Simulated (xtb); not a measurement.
ClNa, charge -1, doublet, at the geometry of the source list (GFN-xTB shapes and energies of metal compounds can be far from the true ones) (a state made from the parent by changing its charge; the spin is typed, not shown lowest). Base run: GFN0-xTB in xtb 6.7.1.

xtb was given this input:
```
$ xtb mol.xyz --gfn 0 --chrg -1 --uhf 1 --json

# file mol.xyz
2

Na    -0.68920000    -0.60870000    -0.64730000
Cl     0.68920000     0.60870000     0.64730000
```

Each row names what was changed in the base input (with any setting that the change needs).

| change | ΔE vs base (kJ/mol) |
|---|---|
| base | 0.00 |
| etemp = 1000 | 0.00 |
| acc = 0.0001 | 0.00 |
